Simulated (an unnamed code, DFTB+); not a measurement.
Energy of full hydrogenation, enthalpy at 298 K: 6 cases among organics with oxygen, in kcal/mol, species as SMILES. Each species takes up H2 until only one-heavy-atom hydrides (CH4, NH3, H2O, HF, SiH4 and the like) are left. Conventions: no dispersion term unless named; valence correlation only; non-relativistic; no spin-orbit coupling; SCC-DFTB with the Slater-Koster set that CP2K ships; six Cartesian d functions in 6-31G* and its kin unless marked 5d. First-principles and DFTB rows: single points at B3LYP-D3(BJ) geometries (unnamed code), with unscaled harmonic terms from B3LYP/6-31G* (unnamed code) at its own minima. The Hartree-Fock reference of O=CC=O is unstable towards a lower, spin-broken solution.

Measured values: Active Thermochemical Tables 1.112 (ions: stationary electron), as tabulated in the package chemicals; Active Thermochemical Tables 1.112 (ions: stationary electron), as tabulated in the package chemicals; CRC Handbook, as tabulated in the package chemicals; they hold spin-orbit and core effects, anharmonicity and other conformers. 

```tsv
species	atoms	measured	error of SCC-DFTB (DFTB+)	error of HF/STO-3G (unnamed code)	error of MP2/6-31G* (unnamed code)	error of r2SCAN-D4/def2-TZVPD (unnamed code + dftd4)	error of wB97M-V/def2-TZVPD (unnamed code)
C(#C)O	5	-115.6	-116.7	-29.4	10.2	-0.7	-0.4
O=CC=O	6	-100.5	-147.9	-11.7	30.0	3.6	1.5
OC (CH4O) [methanol]	6	-27.6	-28.3	14.0	6.0	1.6	1.2
C=CCO	10	-81.5	-123.7	-23.5	10.0	1.2	0.8
COC(C)=O	11	-70.3	-156.0	4.6	29.1	6.6	2.2
CCCC=O	13	-80.1	-148.3	-14.5	20.7	3.4	2.1
```

```tsv
level	cases	mean signed error	mean absolute error	median absolute error	largest absolute error
SCC-DFTB (DFTB+)	6	-120.15	120.15	135.80	156.0
HF/STO-3G (unnamed code)	6	-10.08	16.28	14.25	29.4
MP2/6-31G* (unnamed code)	6	17.67	17.67	15.45	30.0
r2SCAN-D4/def2-TZVPD (unnamed code + dftd4)	6	2.62	2.85	2.50	6.6
wB97M-V/def2-TZVPD (unnamed code)	6	1.23	1.37	1.35	2.2
```

SCC-DFTB lies above in 0 of 6 cases and within 2 kcal/mol in 0; mean signed error -120.15 kcal/mol, mean absolute 120.15 kcal/mol (97.63 over the 3 cases of up to 6 atoms, 142.67 over the larger). These figures hold for the species listed.

How the rows were picked: cases drawn at random among the computed members of the class that have a tabulated value. The batch they came from held 24 cases of this property in the class: 19 with a tabulated value, 5 with clean coupled cluster alone, 0 with neither, which enter no statistics. The levels are drawn from those run on every case listed, the commonest habits more often. No case is left out for the size of its miss. Left out are saddle points of the reference geometry, anions that the best level run finds unbound, excited spin states, species near biochemistry, 298 K rows of species without real B3LYP wavenumbers, cases with under five habitual levels, runs that failed or that the program found above a lower state of the same kind, table entries that another table contradicts, and a share of species set aside by lot.
